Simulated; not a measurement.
`C=C(F)Cl` + H₂ → `C=CCl` + H–F at 700 K and 1 bar (hydrogenolysis of a C–F bond).

Calculated with an electronic-structure code (gas phase, PBE0-D4/def2-TZVP geometries, no zero-point term in ΔE). CBS: MP2 limit from def2 TZ/QZ plus the TZ coupled-cluster correction, frozen cores. This one scheme is used for every species.

```csv
species,CCSD(T)/CBS energy (Eh),H − E (kJ/mol),S (J/(mol·K))
`C=C(F)Cl`,-636.83922,138.6,349.9
H₂,-1.17544,46.8,155.3
`C=CCl`,-537.65823,153.0,322.7
H–F,-100.39570,45.2,198.5
```

H − E and S are ideal-gas, rigid-rotor, harmonic terms from PBE0-D4/def2-TZVP. For small species the MP2-based limit differs from directly extrapolated CCSD(T) by up to some mEh (0.8 for H₂); such offsets cancel only in part. 1 Eh = 2625.50 kJ/mol, R = 8.31446 J/(mol·K).

Q: By hand: ΔE, ΔH, ΔS and ΔG.

A: ΔE = (-537.65823) + (-100.39570) − (-636.83922) − (-1.17544) = -0.03927 Eh = -103.1 kJ/mol. Δ(H − E) = 153.0 + 45.2 − 138.6 − 46.8 = 12.8, so ΔH = -90.3 kJ/mol. ΔS = 322.7 + 198.5 − 349.9 − 155.3 = 16.0 J/(mol·K). ΔG = -90.3 − 700 × (16.0)/1000 = -101.5 kJ/mol.

Q: By hand: the equilibrium constant, and the temperature at which ΔG would vanish if ΔH and ΔS stayed fixed.

A: log₁₀ K = −ΔG/(RT ln 10) = 7.6. ΔH and −TΔS have one sign here, so there is no such temperature.

ΔH outweighs TΔS. A doubt of 5 kJ/mol in ΔE shifts log₁₀ K by 0.4 here. These are equilibria of isolated gas molecules and say nothing of rates. Largest T1 diagnostic: 0.011 (customary marks: 0.02 for closed shells, 0.045 for open ones).

Wall times of runs on species here (2 to 6 atoms): PBE0-D4/def2-TZVP relaxation (4 runs), 0.15 to 24 s each; PBE0-D4/def2-TZVP vibrational analysis (4 runs), 0.15 to 73 s each. They ran on 2 to 4 threads of Intel Xeon Platinum 8488C (where recorded). Some hosts were shared, and the program was a development build.
